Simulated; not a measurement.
Molecular dynamics of CH2O2

input.yaml

```yaml
crystal:
  periodic: [false, false, false]
  atoms:
    - { symbol: O, position_ang: [-0.359809, -0.4391, 1.205832] }
    - { symbol: C, position_ang: [-0.247179, -0.349282, 0.006286] }
    - { symbol: O, position_ang: [0.478206, 0.585248, -0.601345] }
    - { symbol: H, position_ang: [-0.566582, -1.08451, -0.741203] }
    - { symbol: H, position_ang: [0.65686, 1.30687, 0.051649] }
basis:
  gaussian: { orbitals: cc-pVDZ }
hamiltonian:
  xc: b3lyp
  dispersion: d4
md:
  timestep: 0.5
  n_steps: 400
  ensemble: nvt_langevin
  temperature: 300.0
  initial_velocities: maxwell_boltzmann
  seed: 326852
  friction: 0.001
scf:
  lower_state_search: "off"
```

Launched with:

```bash
$ dft run input.yaml --threads 1 --pin off --max-ram 2048MiB --backend cpu --events-out ev --progress --plain --runs-dir out
```

It goes on from the last frame of an earlier run, with new velocities.

Output, in part (step lines, the closing report, with atoms numbered from 0):

```
md step     0: t =     0.00 fs  T =   240.0 K  F+E_penalty+E_count = -5163.98550343 eV  E_kin = 0.155112 eV  (13 SCF iters)
md step     1: t =     0.50 fs  T =   232.9 K  F+E_penalty+E_count = -5163.98086146 eV  E_kin = 0.150540 eV  (19 SCF iters)
md step     2: t =     1.00 fs  T =   224.7 K  F+E_penalty+E_count = -5163.97644473 eV  E_kin = 0.145201 eV  (19 SCF iters)
md step     3: t =     1.50 fs  T =   215.0 K  F+E_penalty+E_count = -5163.97281022 eV  E_kin = 0.138967 eV  (19 SCF iters)
md step     4: t =     2.00 fs  T =   206.7 K  F+E_penalty+E_count = -5163.96939290 eV  E_kin = 0.133583 eV  (19 SCF iters)
md step     5: t =     2.50 fs  T =   198.7 K  F+E_penalty+E_count = -5163.96551956 eV  E_kin = 0.128422 eV  (19 SCF iters)
md step     6: t =     3.00 fs  T =   190.8 K  F+E_penalty+E_count = -5163.96080338 eV  E_kin = 0.123330 eV  (19 SCF iters)
md step     7: t =     3.50 fs  T =   179.6 K  F+E_penalty+E_count = -5163.95529985 eV  E_kin = 0.116061 eV  (19 SCF iters)
[... lines left out ...]
md step   397: t =   198.50 fs  T =   176.4 K  F+E_penalty+E_count = -5163.98345506 eV  E_kin = 0.113977 eV  (19 SCF iters)
md step   398: t =   199.00 fs  T =   188.6 K  F+E_penalty+E_count = -5163.99061987 eV  E_kin = 0.121879 eV  (19 SCF iters)
md step   399: t =   199.50 fs  T =   198.5 K  F+E_penalty+E_count = -5164.00070588 eV  E_kin = 0.128275 eV  (19 SCF iters)
md step   400: t =   200.00 fs  T =   218.0 K  F+E_penalty+E_count = -5164.01318159 eV  E_kin = 0.140901 eV  (19 SCF iters)
Total energy: -5164.01332910 eV, -189.7739895506 hartree
Atom 0 at    -0.984614    -0.055246     0.731891 Å, force     0.504815    -0.232799    -0.089243 eV/Å
Atom 1 at     0.165754    -0.195530     0.372691 Å, force    -1.369462     0.213576     0.489726 eV/Å
Atom 2 at     0.683196     0.416199    -0.687979 Å, force    -0.649552     0.549778    -1.142843 eV/Å
Atom 3 at     0.899810    -0.835562     0.873613 Å, force     0.427046    -0.145520     0.137705 eV/Å
Atom 4 at    -0.104966     0.861869    -1.131702 Å, force     1.087153    -0.385035     0.604654 eV/Å
Dipole moment:     0.216683     0.030381    -0.218047 e Å
```

The steps, from the saved trajectory:

```csv
time (fs),T (K),potential energy less start (eV)
0.0,240,0.000
6.5,201,0.015
13.0,270,-0.012
19.5,241,0.011
26.0,267,0.005
32.5,197,0.032
39.0,285,-0.035
45.5,189,0.018
52.0,177,0.016
58.5,195,-0.003
65.0,202,-0.009
71.5,200,0.002
78.0,144,0.035
84.5,256,-0.028
91.0,215,-0.001
97.5,191,0.012
104.0,144,0.022
110.5,228,-0.031
117.0,179,0.007
123.5,128,0.038
130.0,182,0.000
136.5,224,-0.020
143.0,129,0.037
149.5,159,0.024
156.0,220,-0.025
162.5,199,-0.001
169.0,117,0.056
175.5,246,-0.021
182.0,205,0.021
188.5,225,-0.006
195.0,99,0.059
```

The run went to its last step. The mean temperature of the second half is 40 % below the set value. A run of 0.2 ps of so small a system gives no equilibrium averages.

The same pairs are bonded in the first frame and the last. Pairs count as bonded within 1.25 times the sum of covalent radii (0.12 Å more for H–H).

Last frame:

```xyz
5
Properties=species:S:1:pos:R:3
O -0.985 -0.055 0.732
C 0.166 -0.196 0.373
O 0.683 0.416 -0.688
H 0.900 -0.836 0.874
H -0.105 0.862 -1.132
```

Run time: 7.8 min on 1 thread of Arm Neoverse N1, on a shared host, peak memory 0.089 GiB.
